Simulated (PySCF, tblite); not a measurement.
# C5H5P: protonation, NMR shifts, part 4 of 4

tblite 0.8.0 and PySCF 2.14.0. Atoms count from 0. The steps go on from the part before.

### 35 Single point (C5H6P+, C1=CCC=[P+]=C1): wB97X-D3(BJ)/def2-TZVP in toluene

Geometry: PBE0-D3(BJ)/def2-SVP.

Job settings and geometry (Å):

```
{"job": {"kind": "sp", "xc": "wB97X", "basis": "def2-TZVP", "d3": "d3bj", "grid": 2, "solvent": "toluene"}, "charge": 1, "multiplicity": 1}
C     -0.178346     1.152772    -0.109036
C     -1.272658     0.206342    -0.266055
C     -1.030871    -1.231510    -0.234660
P      0.471644    -2.035949    -0.020310
C      1.492978    -0.588131     0.128978
C      1.130306     0.763828     0.077912
H     -0.427091     2.218388    -0.143469
H     -2.072986     0.459954     0.472075
H     -1.919565    -1.863217    -0.362798
H      2.560520    -0.798150     0.281868
H      1.906081     1.526567     0.189578
H     -1.839255     0.463456    -1.194620
```

The program printed:

```text
final grid: 100200 points
cycle   1  E = -535.4016227068  dE = -2.350e-04  |g| = 1.034e-02  |ddm| = 1.761e-01
cycle   2  E = -535.4016450209  dE = -2.231e-05  |g| = 8.232e-03  |ddm| = 6.629e-02
cycle   3  E = -535.4016635923  dE = -1.857e-05  |g| = 1.699e-03  |ddm| = 1.237e-02
cycle   4  E = -535.4016650969  dE = -1.505e-06  |g| = 8.878e-04  |ddm| = 1.521e-02
cycle   5  E = -535.4016654254  dE = -3.285e-07  |g| = 2.140e-04  |ddm| = 5.423e-03
cycle   6  E = -535.4016654644  dE = -3.901e-08  |g| = 7.870e-05  |ddm| = 1.626e-03
cycle   7  E = -535.4016654708  dE = -6.363e-09  |g| = 3.337e-05  |ddm| = 2.271e-04
converged SCF energy = -535.4016654708
```

Run time: 13 s. Hardware: 1 thread of Arm Neoverse V1, shared host; peak memory 0.81 GiB.

### 36 Single point (C₅H₆P+, C1=CCC=[P+]=C1): wB97X-D3(BJ)/def2-TZVP in chloroform

Geometry: PBE0-D3(BJ)/def2-SVP.

The job, as its differences from that of step 35:

```diff
@@ -1,2 +1,2 @@
-{"job": {"kind": "sp", "xc": "wB97X", "basis": "def2-TZVP", "d3": "d3bj", "grid": 2, "solvent": "toluene"}, "charge": 1, "multiplicity": 1}
+{"job": {"kind": "sp", "xc": "wB97X", "basis": "def2-TZVP", "d3": "d3bj", "grid": 2, "solvent": "chloroform"}, "charge": 1, "multiplicity": 1}
 C     -0.178346     1.152772    -0.109036
```

The program printed:

```text
final grid: 100200 points
cycle   1  E = -535.4207359181  dE = -5.158e-04  |g| = 1.448e-02  |ddm| = 2.489e-01
cycle   2  E = -535.4207955149  dE = -5.960e-05  |g| = 1.060e-02  |ddm| = 9.879e-02
cycle   3  E = -535.4208279584  dE = -3.244e-05  |g| = 2.760e-03  |ddm| = 2.066e-02
cycle   4  E = -535.4208327419  dE = -4.784e-06  |g| = 1.299e-03  |ddm| = 2.801e-02
cycle   5  E = -535.4208334827  dE = -7.407e-07  |g| = 3.235e-04  |ddm| = 7.821e-03
cycle   6  E = -535.4208335785  dE = -9.584e-08  |g| = 1.190e-04  |ddm| = 2.368e-03
cycle   7  E = -535.4208335943  dE = -1.580e-08  |g| = 5.104e-05  |ddm| = 3.601e-04
cycle   8  E = -535.4208335976  dE = -3.341e-09  |g| = 2.328e-05  |ddm| = 1.739e-04
converged SCF energy = -535.4208335976
```

Wall time 14 s (1 thread of Arm Neoverse V1, shared host); peak memory 0.81 GiB.

### 37 Protonation: wB97X-D3(BJ)/def2-TZVP

This step combines the energies above: geometries from PBE0-D3(BJ)/def2-SVP, zero-point and thermal terms from PBE0-D3(BJ)/def2-SVP.

Job settings and geometry (Å):

```
{"job": {"kind": "pa", "geom": {"xc": "PBE0", "basis": "def2-SVP", "d3": "d3bj", "grid": 1}, "hess": 1, "level": {"xc": "wB97X", "basis": "def2-TZVP", "d3": "d3bj", "solvents": ["toluene", "chloroform"]}}, "charge": 0, "multiplicity": 1}
C     -0.250824     1.123488     0.051556
C     -1.298209     0.203816    -0.021186
C     -1.101078    -1.171687    -0.093298
P      0.442857    -1.969076    -0.104816
C      1.499135    -0.592883    -0.004779
C      1.089847     0.735395     0.059351
H     -0.489667     2.188578     0.105002
H     -2.323655     0.587751    -0.021701
H     -1.985873    -1.815197    -0.147736
H      2.574680    -0.800284     0.007551
H      1.853798     1.517539     0.119347
```

Output (the driver's rows laid out field by field):

```text
protonation site by site, wB97X-D3(BJ)/def2-TZVP // PBE0-D3(BJ)/def2-SVP

row 1
  formula                 C5H6P
  charge                  1
  multiplicity            1
  smiles                  c1cc[pH+]cc1
  kept                    yes
  pieces                  1
  point_group             C2v
  atom                    3
  element                 P
  electronic              857.34
  enthalpy                838.75
  free_energy             808.6
  solution                toluene 940.33, chloroform 987.47
  share_gas               1.0
  share_solution          toluene 1.0, chloroform 1.0

row 2
  formula                 C5H6P
  charge                  1
  multiplicity            1
  smiles                  C1=C[CH+]CP=C1
  kept                    yes
  pieces                  1
  point_group             Cs
  atom                    2
  element                 C
  electronic              794.13
  enthalpy                773.95
  free_energy             748.24
  solution                toluene 878.94, chloroform 925.37
  share_gas               2.663e-11
  share_solution          toluene 1.758e-11, chloroform 1.32e-11

row 3
  formula                 C5H6P
  charge                  1
  multiplicity            1
  smiles                  C1=CP=C[CH+]C1
  kept                    yes
  pieces                  1
  point_group             C2v
  atom                    0
  element                 C
  electronic              793.8
  enthalpy                773.03
  free_energy             744.25
  solution                toluene 874.45, chloroform 920.55
  share_gas               5.326e-12
  share_solution          toluene 2.873e-12, chloroform 1.889e-12

row 4
  formula                 C5H6P
  charge                  1
  multiplicity            1
  smiles                  C1=CCC=[P+]=C1
  kept                    yes
  pieces                  1
  point_group             Cs
  atom                    1
  element                 C
  electronic              749.05
  enthalpy                730.19
  free_energy             703.46
  solution                toluene 835.4, chloroform 882.51
  share_gas               3.804e-19
  share_solution          toluene 4.141e-19, chloroform 4.091e-19
```

Run time: 22 min. Hardware: 1 thread of Arm Neoverse V1, shared host; peak memory 0.81 GiB.

Energy given off on adding a proton (kJ/mol, gas phase, 298 K for the thermal columns):

| site | product | electronic | enthalpy | free energy |
| --- | --- | --- | --- | --- |
| P3 | c1cc[pH+]cc1 | 857.3 | 838.8 | 808.6 |
| C2 | C1=C[CH+]CP=C1 | 794.1 | 774.0 | 748.2 |
| C0 | C1=CP=C[CH+]C1 | 793.8 | 773.0 | 744.2 |
| C1 | C1=CCC=[P+]=C1 | 749.0 | 730.2 | 703.5 |

Free energies in a continuum (kJ/mol, same sign; the bare proton is left unsolvated, so these are no solution acidities or basicities): chloroform: P3 987.5, C2 925.4, C0 920.5, C1 882.5; toluene: P3 940.3, C2 878.9, C0 874.5, C1 835.4.

### 38 NMR shifts: GIAO PBE0/pcSseg-1

The job, as its differences from that of step 37:

```diff
@@ -1,2 +1,2 @@
-{"job": {"kind": "pa", "geom": {"xc": "PBE0", "basis": "def2-SVP", "d3": "d3bj", "grid": 1}, "hess": 1, "level": {"xc": "wB97X", "basis": "def2-TZVP", "d3": "d3bj", "solvents": ["toluene", "chloroform"]}}, "charge": 0, "multiplicity": 1}
+{"job": {"kind": "nmr", "xc": "PBE0", "basis": "pcSseg-1", "pop": false}, "charge": 0, "multiplicity": 1}
 C     -0.250824     1.123488     0.051556
```

Method: GIAO PBE0/pcSseg-1 NMR shielding, non-relativistic, gas phase.

The program printed:

```text
coarse grid: 10160 points
cycle   1  E = -534.4147096653  dE =  8.522e-01  |g| = 2.964e-01  |ddm| = 3.361e+00
cycle   2  E = -534.4026898261  dE =  1.202e-02  |g| = 3.639e-01  |ddm| = 6.517e-01
cycle   3  E = -534.4383169740  dE = -3.563e-02  |g| = 5.455e-02  |ddm| = 4.602e-01
cycle   4  E = -534.4391877000  dE = -8.707e-04  |g| = 2.609e-02  |ddm| = 1.287e-01
cycle   5  E = -534.4393888876  dE = -2.012e-04  |g| = 9.212e-03  |ddm| = 3.814e-02
cycle   6  E = -534.4394097510  dE = -2.086e-05  |g| = 2.559e-03  |ddm| = 9.986e-03
cycle   7  E = -534.4394114619  dE = -1.711e-06  |g| = 1.343e-04  |ddm| = 2.950e-03
final grid: 94832 points
cycle   8  E = -534.4759435913  dE = -1.609e-05  |g| = 7.435e-03  |ddm| = 3.094e-02
cycle   9  E = -534.4759217859  dE =  2.181e-05  |g| = 1.126e-02  |ddm| = 1.960e-02
cycle  10  E = -534.4759589562  dE = -3.717e-05  |g| = 9.785e-04  |ddm| = 1.416e-02
cycle  11  E = -534.4759592648  dE = -3.086e-07  |g| = 3.519e-04  |ddm| = 1.704e-03
cycle  12  E = -534.4759592974  dE = -3.259e-08  |g| = 8.283e-05  |ddm| = 3.852e-04
cycle  13  E = -534.4759592990  dE = -1.602e-09  |g| = 1.823e-05  |ddm| = 9.047e-05
cycle  14  E = -534.4759592991  dE = -9.027e-11  |g| = 3.718e-06  |ddm| = 3.798e-05
converged SCF energy = -534.4759592991

GIAO shielding tensors (ppm)
atom      isotropic    diamagn.    paramagn.     s11        s22        s33       span
  0 C       50.174     255.395    -205.221    -56.840     31.416    175.946    232.786
  1 C       45.344     253.331    -207.987    -71.187     29.863    177.355    248.542
  2 C       19.287     261.873    -242.585   -150.119     27.048    180.932    331.051
  3 P       82.570     966.699    -884.129   -203.110    -65.451    516.271    719.380
  4 C       19.293     261.876    -242.583   -150.115     27.065    180.930    331.044
  5 C       45.353     253.328    -207.975    -71.166     29.867    177.357    248.524
  6 H       23.666      30.773      -7.108     20.195     24.035     26.767      6.572
  7 H       23.264      30.179      -6.915     19.337     23.689     26.765      7.428
  8 H       22.266      29.897      -7.631     19.421     20.553     26.825      7.404
  9 H       22.267      29.895      -7.628     19.422     20.552     26.825      7.404
 10 H       23.264      30.175      -6.911     19.336     23.691     26.765      7.428
```

Wall time 9.9 s (1 thread of Arm Neoverse V1, shared host); peak memory 0.7 GiB.

The references, computed at this level on geometries of the same kind, shield at (ppm): $^{1}$H TMS 31.27, $^{13}$C TMS 184.4, $^{31}$P H3PO4 310.1. Their shielding less the atom's gives the shift. The references are single molecules in the gas phase, so shifts against H2O, NH3, PH3, H3PO4 or CFCl3 are not on the usual liquid scales and can be off by tens of ppm. Atoms listed in one row are averaged.

| atoms | environment | σ (ppm) | δ (ppm) | δ scaled to CDCl3 |
| --- | --- | --- | --- | --- |
| C2, C4 | aromatic CH | 19.3 | 165.1 | 159.8 |
| C1, C5 | aromatic CH | 45.3 | 139.1 | 134.5 |
| C0 | aromatic CH | 50.2 | 134.2 | 129.8 |
| H8, H9 | hydrogen on an aromatic CH | 22.27 | 9.00 | 8.75 |
| H7, H10 | hydrogen on an aromatic CH | 23.26 | 8.00 | 7.80 |
| H6 | hydrogen on an aromatic CH | 23.67 | 7.60 | 7.42 |
| P3 | phosphorus bonded to 2 C, in a 6-membered ring | 82.6 | 227.6 | – |

The scaled column applies a straight-line fit of computed shieldings to shifts measured in CDCl3 (root-mean-square error 0.21 ppm for H, 2.0 ppm for C).

Ring of atoms C0, C1, C2, P3, C4, C5: NICS(0) -7.3, NICS(1) -10.6, NICS(1)zz -27.1 ppm (means of both faces).

### 39 NMR shifts (C₅H₆P+, c1cc[pH+]cc1): GIAO PBE0/pcSseg-1

Job settings and geometry (Å):

```
{"job": {"kind": "nmr", "xc": "PBE0", "basis": "pcSseg-1", "pop": false}, "charge": 1, "multiplicity": 1}
C     -0.260049     1.122932     0.138324
C     -1.302219     0.206407    -0.046159
C     -1.120489    -1.151241    -0.311022
P      0.475976    -1.706326    -0.408607
C      1.606666    -0.470444    -0.162695
C      1.102738     0.806844     0.084365
H     -0.530232     2.162342     0.338886
H     -2.331489     0.571041     0.019570
H     -1.965220    -1.831636    -0.448195
H      2.680616    -0.672392    -0.195967
H      1.828579     1.609305     0.244980
H      0.821824    -3.038476    -0.676426
```

Method: GIAO PBE0/pcSseg-1 NMR shielding, non-relativistic, gas phase.

The program printed:

```text
coarse grid: 10776 points
cycle   1  E = -534.7194651188  dE =  1.255e+00  |g| = 3.241e-01  |ddm| = 3.370e+00
cycle   2  E = -534.6735253708  dE =  4.594e-02  |g| = 5.021e-01  |ddm| = 9.357e-01
cycle   3  E = -534.7540236921  dE = -8.050e-02  |g| = 5.987e-02  |ddm| = 6.069e-01
cycle   4  E = -534.7546323149  dE = -6.086e-04  |g| = 3.743e-02  |ddm| = 7.758e-02
cycle   5  E = -534.7549902145  dE = -3.579e-04  |g| = 5.436e-03  |ddm| = 3.337e-02
cycle   6  E = -534.7549980526  dE = -7.838e-06  |g| = 9.857e-04  |ddm| = 5.721e-03
final grid: 100200 points
cycle   7  E = -534.7912056327  dE = -1.720e-05  |g| = 7.535e-03  |ddm| = 2.875e-02
cycle   8  E = -534.7911890341  dE =  1.660e-05  |g| = 1.055e-02  |ddm| = 1.612e-02
cycle   9  E = -534.7912211638  dE = -3.213e-05  |g| = 1.056e-03  |ddm| = 1.073e-02
cycle  10  E = -534.7912215231  dE = -3.593e-07  |g| = 3.557e-04  |ddm| = 1.546e-03
cycle  11  E = -534.7912215564  dE = -3.334e-08  |g| = 7.689e-05  |ddm| = 3.181e-04
cycle  12  E = -534.7912215578  dE = -1.351e-09  |g| = 2.035e-05  |ddm| = 8.193e-05
cycle  13  E = -534.7912215579  dE = -1.007e-10  |g| = 7.999e-06  |ddm| = 2.602e-05
converged SCF energy = -534.7912215579

GIAO shielding tensors (ppm)
atom      isotropic    diamagn.    paramagn.     s11        s22        s33       span
  0 C       38.604     255.833    -217.229    -70.519      4.769    181.561    252.079
  1 C       32.258     253.096    -220.837    -77.864     -5.607    180.246    258.110
  2 C       47.442     263.949    -216.508    -62.683     22.441    182.567    245.250
  3 P      227.020     971.115    -744.095     10.194    310.760    360.106    349.912
  4 C       47.499     264.037    -216.538    -62.544     22.463    182.577    245.121
  5 C       32.282     253.040    -220.758    -77.817     -5.591    180.254    258.071
  6 H       22.435      29.309      -6.873     18.612     22.728     25.967      7.354
  7 H       22.122      28.772      -6.650     17.895     22.454     26.018      8.123
  8 H       22.342      28.280      -5.939     19.077     22.042     25.906      6.829
  9 H       22.344      28.190      -5.846     19.078     22.043     25.910      6.832
 10 H       22.123      28.686      -6.563     17.895     22.453     26.021      8.126
 11 H       22.130      25.593      -3.464     17.968     20.347     28.074     10.106
```

It took 11 s on 1 thread of Arm Neoverse V1, shared host; peak memory 0.74 GiB.

The references, computed at this level on geometries of the same kind, shield at (ppm): $^{1}$H TMS 31.27, $^{13}$C TMS 184.4, $^{31}$P H3PO4 310.1. Their shielding less the atom's gives the shift. The references are single molecules in the gas phase, so shifts against H2O, NH3, PH3, H3PO4 or CFCl3 are not on the usual liquid scales and can be off by tens of ppm. Atoms listed in one row are averaged.

| atoms | environment | σ (ppm) | δ (ppm) |
| --- | --- | --- | --- |
| C1, C5 | carbon bonded to 2 C, H | 32.3 | 152.1 |
| C0 | carbon bonded to 2 C, H | 38.6 | 145.8 |
| C2, C4 | carbon bonded to C, P, H | 47.5 | 136.9 |
| H7, H10 | hydrogen on a carbon bonded to 2 C | 22.12 | 9.14 |
| H11 | hydrogen on a phosphorus bonded to 2 C | 22.13 | 9.14 |
| H8, H9 | hydrogen on a carbon bonded to C, P | 22.34 | 8.92 |
| H6 | hydrogen on a carbon bonded to 2 C | 22.44 | 8.83 |
| P3 | phosphorus bonded to 2 C, H | 227.0 | 83.1 |

Ring of atoms C0, C1, C2, P3, C4, C5: NICS(0) -9.3, NICS(1) -10.9, NICS(1)zz -26.9 ppm (means of both faces).

### 40 NMR shifts (C₅H₆P+, C1=C[CH+]CP=C1): GIAO PBE0/pcSseg-1

Job settings and geometry (Å):

```
{"job": {"kind": "nmr", "xc": "PBE0", "basis": "pcSseg-1", "pop": false}, "charge": 1, "multiplicity": 1}
C     -0.243679     1.152090     0.049593
C     -1.252919     0.259510    -0.191590
C     -1.040958    -1.177956    -0.358879
P      0.603933    -1.956764    -0.270034
C      1.575436    -0.572681     0.026953
C      1.105278     0.740595     0.151540
H     -0.475391     2.212832     0.166925
H     -2.283836     0.624388    -0.265438
H     -1.697101    -1.736618     0.350629
H      2.653867    -0.737618     0.131399
H      1.849304     1.522190     0.346544
H     -1.502776    -1.514437    -1.317772
```

With the program's defaults for keys left out, this is: GIAO PBE0/pcSseg-1 NMR shielding, non-relativistic, gas phase.

The program printed:

```text
coarse grid: 10776 points
cycle   1  E = -534.7172336823  dE =  1.078e+00  |g| = 2.587e-01  |ddm| = 3.382e+00
cycle   2  E = -534.7047291374  dE =  1.250e-02  |g| = 3.234e-01  |ddm| = 6.122e-01
cycle   3  E = -534.7329673202  dE = -2.824e-02  |g| = 8.447e-02  |ddm| = 4.185e-01
cycle   4  E = -534.7350771975  dE = -2.110e-03  |g| = 3.039e-02  |ddm| = 1.220e-01
cycle   5  E = -534.7353090291  dE = -2.318e-04  |g| = 6.556e-03  |ddm| = 2.772e-02
cycle   6  E = -534.7353178278  dE = -8.799e-06  |g| = 3.267e-03  |ddm| = 8.468e-03
cycle   7  E = -534.7353204532  dE = -2.625e-06  |g| = 6.627e-04  |ddm| = 2.855e-03
final grid: 100200 points
cycle   8  E = -534.7718097847  dE = -1.732e-05  |g| = 7.294e-03  |ddm| = 2.627e-02
cycle   9  E = -534.7717822662  dE =  2.752e-05  |g| = 1.187e-02  |ddm| = 1.847e-02
cycle  10  E = -534.7718244962  dE = -4.223e-05  |g| = 1.424e-03  |ddm| = 1.405e-02
cycle  11  E = -534.7718251480  dE = -6.518e-07  |g| = 2.923e-04  |ddm| = 1.920e-03
cycle  12  E = -534.7718251672  dE = -1.917e-08  |g| = 1.193e-04  |ddm| = 3.603e-04
cycle  13  E = -534.7718251706  dE = -3.468e-09  |g| = 4.251e-05  |ddm| = 1.404e-04
cycle  14  E = -534.7718251711  dE = -4.543e-10  |g| = 1.691e-05  |ddm| = 5.391e-05
converged SCF energy = -534.7718251711

GIAO shielding tensors (ppm)
atom      isotropic    diamagn.    paramagn.     s11        s22        s33       span
  0 C       43.693     255.445    -211.752    -65.474     17.851    178.702    244.177
  1 C      -22.244     255.464    -277.708   -162.487    -79.410    175.163    337.650
  2 C      117.576     261.228    -143.652     23.935    140.104    188.690    164.756
  3 P     -312.786     963.748   -1276.534  -1073.776   -376.745    512.162   1585.938
  4 C        1.737     263.008    -261.271   -184.646      5.369    184.487    369.133
  5 C       24.330     253.746    -229.416    -82.106    -22.691    177.787    259.893
  6 H       22.673      29.398      -6.725     20.019     22.302     25.699      5.679
  7 H       21.287      29.153      -7.866     17.474     19.531     26.857      9.383
  8 H       25.876      27.292      -1.417     21.566     24.699     31.361      9.795
  9 H       20.387      27.973      -7.586     15.863     20.107     25.190      9.328
 10 H       22.463      28.437      -5.974     19.119     21.803     26.466      7.346
 11 H       25.859      27.013      -1.153     21.559     24.697     31.323      9.763
```

Wall time 11 s (1 thread of Arm Neoverse V1, shared host); peak memory 0.74 GiB.

The references, computed at this level on geometries of the same kind, shield at (ppm): $^{1}$H TMS 31.27, $^{13}$C TMS 184.4, $^{31}$P H3PO4 310.1. Their shielding less the atom's gives the shift. The references are single molecules in the gas phase, so shifts against H2O, NH3, PH3, H3PO4 or CFCl3 are not on the usual liquid scales and can be off by tens of ppm. Atoms listed in one row are averaged.

| atoms | environment | σ (ppm) | δ (ppm) |
| --- | --- | --- | --- |
| C1 | carbon bonded to 2 C, H | -22.2 | 206.7 |
| C4 | carbon bonded to C, P, H | 1.7 | 182.7 |
| C5 | carbon bonded to 2 C, H | 24.3 | 160.1 |
| C0 | carbon bonded to 2 C, H | 43.7 | 140.7 |
| C2 | carbon bonded to C, P, 2 H | 117.6 | 66.8 |
| H9 | hydrogen on a carbon bonded to C, P | 20.39 | 10.88 |
| H7 | hydrogen on a carbon bonded to 2 C | 21.29 | 9.98 |
| H10 | hydrogen on a carbon bonded to 2 C | 22.46 | 8.80 |
| H6 | hydrogen on a carbon bonded to 2 C | 22.67 | 8.59 |
| H8, H11 | hydrogen on a carbon bonded to C, P | 25.87 | 5.40 |
| P3 | phosphorus bonded to 2 C | -312.8 | 622.9 |

Ring of atoms C0, C1, C2, P3, C4, C5: NICS(0) 0.0, NICS(1) -5.7, NICS(1)zz -12.5 ppm (means of both faces).

### 41 Spectra of the species

Job settings and geometry (Å):

```
{"job": {"kind": "pa", "geom": {"xc": "PBE0", "basis": "def2-SVP", "d3": "d3bj", "grid": 1}, "hess": 1, "level": {"xc": "wB97X", "basis": "def2-TZVP", "d3": "d3bj", "solvents": ["toluene", "chloroform"]}, "spectra": true}, "charge": 0, "multiplicity": 1}
C     -0.250824     1.123488     0.051556
C     -1.298209     0.203816    -0.021186
C     -1.101078    -1.171687    -0.093298
P      0.442857    -1.969076    -0.104816
C      1.499135    -0.592883    -0.004779
C      1.089847     0.735395     0.059351
H     -0.489667     2.188578     0.105002
H     -2.323655     0.587751    -0.021701
H     -1.985873    -1.815197    -0.147736
H      2.574680    -0.800284     0.007551
H      1.853798     1.517539     0.119347
```

The program printed:

```text
nmr c1ccpcc1 +0: GIAO PBE0/pcSseg-1 NMR shielding, non-relativistic, gas phase
nmr c1cc[pH+]cc1 +1: GIAO PBE0/pcSseg-1 NMR shielding, non-relativistic, gas phase
nmr C1=C[CH+]CP=C1 +1: GIAO PBE0/pcSseg-1 NMR shielding, non-relativistic, gas phase
```

Run time: 33 s. Hardware: 1 thread of Arm Neoverse V1, shared host; peak memory 0.74 GiB.

This step only lists the spectra that were run on the species above.

### 42 Summary of results

The summary covers parts 1 to 4.

| quantity | value |
| --- | --- |
| strongest single infrared mode (GFN2-xTB) | 3047 cm⁻¹, 82 km/mol |
| zero-point energy (GFN2-xTB) | 51.2 kcal/mol |
| point group | C2v |
| rotational constants (main isotopes) | 5.11, 3.49, 2.08 GHz |
| proton affinity (−ΔH), P3 (wB97X-D3(BJ)/def2-TZVP) | 838.8 kJ/mol |
| proton affinity (−ΔH), C2 (wB97X-D3(BJ)/def2-TZVP) | 774.0 kJ/mol |
| proton affinity (−ΔH), C0 (wB97X-D3(BJ)/def2-TZVP) | 773.0 kJ/mol |
| proton affinity (−ΔH), C1 (wB97X-D3(BJ)/def2-TZVP) | 730.2 kJ/mol |
| $^{13}$C shifts against TMS (PBE0/pcSseg-1, means over atoms taken as alike) | 165.1, 139.1, 134.2 ppm |
| $^{1}$H shifts against TMS (PBE0/pcSseg-1, means over atoms taken as alike) | 9.00, 8.00, 7.60 ppm |
| $^{31}$P shifts against H3PO4 (PBE0/pcSseg-1) | 227.6 ppm |

**Reading.** No mode is imaginary among the 27: a minimum at this level. Unscaled tight-binding wavenumbers are off by several per cent, some by more. Its intensities can rank the bands wrongly. Over 2 steps the energy fell by 0.027 eV; of the close pairs, C1–C2 changed most, 1.379 to 1.391 Å (PBE0/def2-SVP). At wB97X-D3(BJ)/def2-TZVP the proton affinity (−ΔH) runs from 730.2 kJ/mol (C1) to 838.8 kJ/mol (P3). At PBE0/pcSseg-1: The widest tensor belongs to P3: span 719 ppm, with a paramagnetic part of -884 ppm. NICS(1)zz of -27 ppm above the planar ring from C0 marks a diatropic (aromatic) ring current.
